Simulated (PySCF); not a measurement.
Do core-level shifts follow atomic charges?

3-chloro-1-butene, C₄H₇Cl.
Cartesian coordinates in Å at the PBE0-D3(BJ)/def2-SVP level; atoms count from 1:
```xyz
12
C4H7Cl angstrom
C      1.8843    0.0805    0.3565
C      0.7140    0.6293    0.0313
C     -0.4731    0.6706    0.9343
C     -1.7013    0.0097    0.3427
Cl    -0.8582    2.4080    1.2968
H      2.7185    0.0579   -0.3491
H      2.0522   -0.3649    1.3423
H      0.5681    1.0760   -0.9595
H     -0.2221    0.2246    1.9074
H     -1.9755    0.4834   -0.6115
H     -2.5565    0.0924    1.0279
H     -1.4954   -1.0561    0.1573
```

Binding energies: PySCF 2.14.0, delta-SCF UKS SCAN, pcX-2 on the ionised atom, pcseg-1 elsewhere, spin-free X2C. Charges: PBE0/pcSseg-1 ground-state density, for the ionised atom.

```
atom           environment  C 1s (eV)  Mulliken (e)  IAO (e)  Hirshfeld (e)  ESP (e)
  C1  terminal =CH2 carbon     290.57        -0.151   -0.299         -0.091   -0.415
  C2      alkene CH carbon     290.93        -0.139   -0.135         -0.047   -0.157
  C4         methyl carbon     291.05        -0.205   -0.411         -0.120   -0.443
  C3       sp3 C–Cl carbon     292.40        -0.300   -0.072         +0.016   +0.081
```

Q: Give the correlation coefficient and slope of binding energy on charge for each scheme.

A: ESP: r = 0.85, slope 2.8 eV per e; Hirshfeld: r = 0.82, slope 11.0 eV per e; IAO: r = 0.63, slope 3.3 eV per e; Mulliken: r = -0.95, slope -10.3 eV per e. ESP charges have the highest r, on only 4 points.

Q: The point-charge model writes a binding energy as kq + V + constant, with V the potential of the other atoms' charges at the site. What does it give with the ESP charges?

A: V = Σ 14.40 eV Å × q/r over all other atoms: +4.73 eV at C1, +0.62 eV at C2, +6.00 eV at C4, -2.00 eV at C3. Fitting binding energy − V to q gives k = 17.6 eV per e and leaves an rms residual of 0.11 eV, against 0.37 eV for the fit on q alone. The model has no term for differences in relaxation between sites.

One conformer (not necessarily the lowest) at the PBE0-D3(BJ)/def2-SVP geometry, without solvent, vibrations or thermal averaging.

Timing: of two timed runs behind this (inputs of 12 atoms), the shorter needed 9.5 s of wall time and the longer 43 s, on one thread (processor not recorded). Among them: PBE0/pcSseg-1 NMR shielding, 9.5 s.
